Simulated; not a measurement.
**BNH2 (SMILES B[N]) at 6 levels**

Aim: a comparison of 6 runs (U-wB97M-V/STO-3G, UCAM-B3LYP/STO-3G, UPBE0/STO-3G, UMP2/STO-3G, UCCSDT(Q)/STO-3G, UCCSDTQ/STO-3G) of BNH2. 

Program for the calculation: unnamed code.

50 further runs of the same task are left out: 50 set aside as unsound or not needed.

### 1 The system as given

BNH2 has 4 atoms, charge 0, and is taken as a triplet. As SMILES, `B[N]`. The H4–B1 distance was set to 2.960 Å, away from the relaxed value. At this shape a bond of the SMILES string is far longer than usual.

Bond lengths: B1–N2 1.312 Å, B1–H3 1.184 Å. Angles: N2–B1–H3 118.7°.

### 2 A single-point energy at U-wB97M-V/STO-3G (run 1)

Contents of in.yaml:

```yaml
basis:
  gaussian:
    orbitals: STO-3G
crystal:
  periodic: [false, false, false]
  atoms:
    - {symbol: B, position_ang: [-0.165712, -0.972157, 1.452711]}
    - {symbol: N, position_ang: [0.911818, -1.170397, 2.174321]}
    - {symbol: H, position_ang: [-1.186882, -1.452727, 1.811241]}
    - {symbol: H, position_ang: [0.050890, 0.659060, -1.008340]}
magnetization:
  spin_polarized: true
  initial_magnetization: 2
hamiltonian:
  xc: {name: wB97M-V}
accuracy: high
```

The run is started by

```console
$ dft run in.yaml --threads 1 --pin off --max-ram 2610MiB --events-out events.jsonl --progress --plain --runs-dir runs
```

What it wrote:

```text
Warning: RAYON_NUM_THREADS=1 ignored (pool sized by the plan → 1); use --threads N
Functional definition: wB97M-V
  name "wB97M-V"
  parameter omega = 0.3/bohr
  parameter cx = 0.15
  parameter cx01 = 1.007
  parameter cx10 = 0.259
  parameter css00 = 0.443
  parameter css04 = -1.437
  parameter css10 = -4.535
  parameter css20 = -3.390
  parameter css43 = 4.278
  parameter cos00 = 1.000
  parameter cos10 = 1.358
  parameter cos20 = 2.924
  parameter cos21 = -8.812
  parameter cos60 = -1.390
  parameter cos61 = 9.142
  parameter b = 6.0
  parameter c = 0.01
  gx(w, u) = 1 - cx + cx01*u + cx10*w
  gss(w, u) = css00 + css04*u^4 + css10*w + css20*w^2 + css43*w^4*u^3
  gos(w, u) = cos00 + cos10*w + (cos20 + cos21*u)*w^2 + (cos60 + cos61*u)*w^6
  exchange = spin_sum(e_x_unif_sr(omega)*gx(b97_w, b97_u_x)) + cx*exact_x_sr(omega) + exact_x_lr(omega)
  correlation = spin_sum(e_c_pw_mod_same_spin*gss(b97_w, b97_u_same))
      + integral(e_c_pw_mod_opposite_spin*gos(b97_w_opposite, b97_u_opposite)) + vv10(b, c)
187 factors; integrals over basis functions are off by at most 8.2e-9 eV
115 factors; integrals over basis functions are off by at most 8.4e-10 eV
mean field evaluation 1: about -2159.5372 eV, gradient 1.9e1 eV
mean field evaluation 2: about -2155.6085 eV, gradient 3.5e1 eV
mean field evaluation 4: about -2162.3613 eV, gradient 4.2e-1 eV
mean field evaluation 8: about -2162.3339 eV, gradient 7.2e-2 eV
mean field evaluation 16: about -2162.3345 eV, gradient 7.6e-4 eV
mean field evaluation 32: about -2162.3345 eV, gradient 1.1e-7 eV
mean field -2162.33453918 eV, -79.4643286320 hartree, gradient 3.7e-8 eV, S^2 2.007297; 4 other end points of the search recorded, 0 dependent functions left out
reference -2162.33454137 eV, -79.4643287125 hartree; 8, 6 occupied and 4, 6 virtual orbitals, 187 factors
Total energy: -2162.33454137 eV, -79.4643287125 hartree
```

Wall time 17 s (1 thread of Arm Neoverse V1, shared host); peak memory 0.35 GiB.

### 3 The energy at UCAM-B3LYP/STO-3G (run 2)

Contents of in.yaml:

```yaml
crystal:
  periodic: [false, false, false]
  atoms:
    - {symbol: B, position_ang: [-0.165712, -0.972157, 1.452711]}
    - {symbol: "N", position_ang: [0.911818, -1.170397, 2.174321]}
    - {symbol: H, position_ang: [-1.186882, -1.452727, 1.811241]}
    - {symbol: H, position_ang: [0.050890, 0.659060, -1.008340]}
basis:
  gaussian:
    orbitals: STO-3G
magnetization:
  spin_polarized: true
  initial_magnetization: 2
hamiltonian:
  xc: {name: CAM-B3LYP}
accuracy: high
```

The run is started by

```console
$ dft run in.yaml --threads 1 --pin off --max-ram 2610MiB --events-out events.jsonl --progress --plain --runs-dir runs
```

What it wrote (excerpt; [...] marks lines left out):

```text
Warning: RAYON_NUM_THREADS=1 ignored (pool sized by the plan → 1); use --threads N
Functional definition: CAM-B3LYP
  name "CAM-B3LYP"
[...]
187 factors; integrals over basis functions are off by at most 8.2e-9 eV
125 factors; integrals over basis functions are off by at most 1.4e-9 eV
[...]
mean field -2161.28201905 eV, -79.4256492305 hartree, gradient 6.0e-8 eV, S^2 2.012301; 4 other end points of the search recorded, 0 dependent functions left out
reference -2161.28203252 eV, -79.4256497255 hartree; 8, 6 occupied and 4, 6 virtual orbitals, 187 factors
Total energy: -2161.28203252 eV, -79.4256497255 hartree
```

Run time: 1.6 s. Hardware: 1 thread of Arm Neoverse V1, shared host; peak memory 0.1 GiB.

Runs 3 to 5 aren't shown in full; the table further down has their settings and results.

### 4 A single-point energy at UCCSDTQ/STO-3G (run 6)

Contents of in.yaml:

```yaml
crystal:
  periodic: [false, false, false]
  atoms:
    - {symbol: B, position_ang: [-0.165712, -0.972157, 1.452711]}
    - {symbol: N, position_ang: [0.911818, -1.170397, 2.174321]}
    - {symbol: H, position_ang: [-1.186882, -1.452727, 1.811241]}
    - {symbol: H, position_ang: [0.050890, 0.659060, -1.008340]}
basis:
  gaussian:
    orbitals: STO-3G
total_charge: 0
magnetization:
  spin_polarized: true
  initial_magnetization: 2
correlation:
  method: ccsdtq
  frozen_orbitals: {B: 1, H: 0, "N": 1}
accuracy: high
scf:
  omitted_lower_state_checks: [cluster_reference, increment]
```

The run is started by

```console
$ dft run in.yaml --threads 1 --pin off --max-ram 2610MiB --events-out events.jsonl --progress --plain --runs-dir runs
```

What it wrote:

```text
Warning: RAYON_NUM_THREADS=1 ignored (pool sized by the plan → 1); use --threads N
[... 17 lines left out ...]
2 core orbitals not correlated: weight in the atoms' cores, before any rotation towards them, 1.000 or more for the frozen orbitals, at most 0.000 for the correlated occupied ones
[... 62 lines left out ...]
Total energy: -2153.41527524 eV, -79.1365517277 hartree
Checks for a lower state left out: cluster_reference, increment
```

Run time: 16 s. Hardware: 1 thread of Arm Neoverse V1, shared host; peak memory 0.14 GiB.

### 5 Overview of the runs

```tsv
run	level	frozen core orbitals	energy (Eh)	⟨S²⟩	wall time
1	U-wB97M-V/STO-3G	–	-79.464329	2.007	17 s
2	UCAM-B3LYP/STO-3G	–	-79.425650	2.012	1.6 s
3	UPBE0/STO-3G	–	-79.389832	2.013	1.2 s
4	UMP2/STO-3G	2	-79.082488	2.628	0.3 s
5	UCCSDT(Q)/STO-3G	2	-79.136534	2.628	0.89 s
6	UCCSDTQ/STO-3G	2	-79.136552	2.628	16 s
```

### 6 Results

```
                                          quantity         value
                               run 6: total energy  -79.13655 Eh
run 6: correlation energy (2 core orbitals frozen)    -101.7 mEh
          run 6: ⟨S²⟩ of the reference determinant         2.628
                              run 6: T1 diagnostic         0.099
```

Totals of different functionals can't be ranked against each other. In runs 1, 2, 3, 4, 5, 6 the basis is minimal, so the values are rough. Spin contamination of the reference: run 4 ⟨S²⟩ = 2.63, run 5 ⟨S²⟩ = 2.63, run 6 ⟨S²⟩ = 2.63. Where it is this large, the reference is a mixture of spin states, and values that rest on it are in doubt. All runs together took 37 s, the longest 17 s.
